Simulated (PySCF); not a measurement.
# Basis-set dependence of population analyses: 1-pentyne

1-pentyne, C5H8.
Atom-mapped SMILES: `[CH:1]#[C:2][CH2:3][CH2:4][CH3:5]` (hydrogens: H6 on C1; H7, H8 on C3; H9, H10 on C4; H11, H12, H13 on C5)

PBE0 throughout (PySCF), one geometry, spherical d and f functions. Geometry: PBE0-D3(BJ)/def2-SVP, one conformer, isolated molecule. Atoms taken as equivalent share a column and are averaged. The first 7 of 9 kinds of atom are listed.

Mulliken charges (e):

```tsv
basis	functions	C1	C2	C3	C4	C5	H6	H7/H8
STO-3G	33	-0.151	-0.042	-0.157	-0.133	-0.231	+0.115	+0.098
6-31G	61	-0.496	+0.150	-0.368	-0.311	-0.491	+0.272	+0.197
6-31G*	86	-0.525	+0.303	-0.452	-0.321	-0.527	+0.230	+0.200
def2-SVP	110	-0.468	+0.261	+0.007	-0.131	-0.064	+0.040	+0.060
pcSseg-1	125	-0.399	+0.173	-0.186	-0.283	-0.279	+0.060	+0.152
6-311+G(2d,p)	183	-0.948	+1.701	-1.351	+0.056	-0.679	+0.155	+0.171
def2-TZVP	203	-0.133	-0.014	-0.341	-0.164	-0.365	+0.173	+0.129
```

IAO charges (e):

```json
{"basis": "STO-3G", "functions": "33", "C1": "-0.177", "C2": "-0.037", "C3": "-0.274", "C4": "-0.249", "C5": "-0.393", "H6": "+0.158", "H7/H8": "+0.150"}
{"basis": "6-31G", "functions": "61", "C1": "-0.254", "C2": "-0.025", "C3": "-0.279", "C4": "-0.248", "C5": "-0.431", "H6": "+0.197", "H7/H8": "+0.161"}
{"basis": "6-31G*", "functions": "86", "C1": "-0.248", "C2": "-0.026", "C3": "-0.266", "C4": "-0.236", "C5": "-0.411", "H6": "+0.192", "H7/H8": "+0.155"}
{"basis": "def2-SVP", "functions": "110", "C1": "-0.250", "C2": "-0.021", "C3": "-0.264", "C4": "-0.229", "C5": "-0.400", "H6": "+0.189", "H7/H8": "+0.154"}
{"basis": "pcSseg-1", "functions": "125", "C1": "-0.261", "C2": "-0.025", "C3": "-0.267", "C4": "-0.236", "C5": "-0.410", "H6": "+0.197", "H7/H8": "+0.157"}
{"basis": "6-311+G(2d,p)", "functions": "183", "C1": "-0.270", "C2": "-0.021", "C3": "-0.273", "C4": "-0.242", "C5": "-0.423", "H6": "+0.201", "H7/H8": "+0.161"}
{"basis": "def2-TZVP", "functions": "203", "C1": "-0.269", "C2": "-0.021", "C3": "-0.272", "C4": "-0.243", "C5": "-0.424", "H6": "+0.201", "H7/H8": "+0.161"}
```

Hirshfeld charges (e):

```
        basis  functions      C1      C2      C3      C4      C5      H6   H7/H8
       STO-3G         33  -0.114  -0.066  +0.021  -0.003  -0.041  +0.075  +0.026
        6-31G         61  -0.142  -0.049  -0.031  -0.044  -0.099  +0.094  +0.048
       6-31G*         86  -0.142  -0.051  -0.033  -0.046  -0.100  +0.095  +0.049
     def2-SVP        110  -0.136  -0.040  -0.045  -0.055  -0.110  +0.089  +0.051
     pcSseg-1        125  -0.135  -0.040  -0.049  -0.058  -0.112  +0.090  +0.052
6-311+G(2d,p)        183  -0.135  -0.047  -0.055  -0.064  -0.113  +0.090  +0.056
    def2-TZVP        203  -0.137  -0.044  -0.055  -0.064  -0.116  +0.090  +0.056
```

Task: Which scheme is steadiest as the basis changes?

Result: Largest range over the bases for any column: Hirshfeld 0.08 e, IAO 0.09 e, Mulliken 1.74 e. Hirshfeld charges move least and Mulliken charges most, counted in e. Without the minimal STO-3G basis the ranges are Hirshfeld 0.02, IAO 0.03, Mulliken 1.72 e.

Task: How much do the charges still move between the two largest bases, 6-311+G(2d,p) and def2-TZVP?

Result: At most, over all atoms: Mulliken 1.716 e, IAO 0.001 e, Hirshfeld 0.003 e.

Task: What do the same runs give for the total energy, the frontier levels and the dipole moment?

Result: 
```
        basis  energy (Eh)  HOMO (eV)  LUMO (eV)  μ (D)
       STO-3G    -192.6935      -5.75       5.24   0.67
        6-31G    -194.9868      -7.38       1.83   0.78
       6-31G*    -195.0272      -7.28       1.79   0.76
     def2-SVP    -194.8937      -7.54       1.36   0.83
     pcSseg-1    -195.0092      -7.63       1.13   0.85
6-311+G(2d,p)    -195.0878      -7.62       0.36   0.92
    def2-TZVP    -195.1027      -7.61       0.94   0.90
```

The dipole is fixed by the density alone, so its range of 0.25 D shows that the density itself changes with the basis, not only its division among atoms.

Wall times with 13 atoms in the input: PBE0/STO-3G NMR shielding, 1.7 s; PBE0/6-31G NMR shielding, 3.1 s; PBE0/6-31G* NMR shielding, 4.2 s; PBE0/def2-SVP NMR shielding, 5.2 s; PBE0/6-311+G(2d,p) NMR shielding, 11 s; PBE0/pcSseg-1 NMR shielding, 12 s; PBE0/def2-TZVP NMR shielding, 14 s. They ran on one thread of Intel Xeon 6975P-C (where recorded). Each time covers all that its run computed. Some hosts were shared with other jobs.
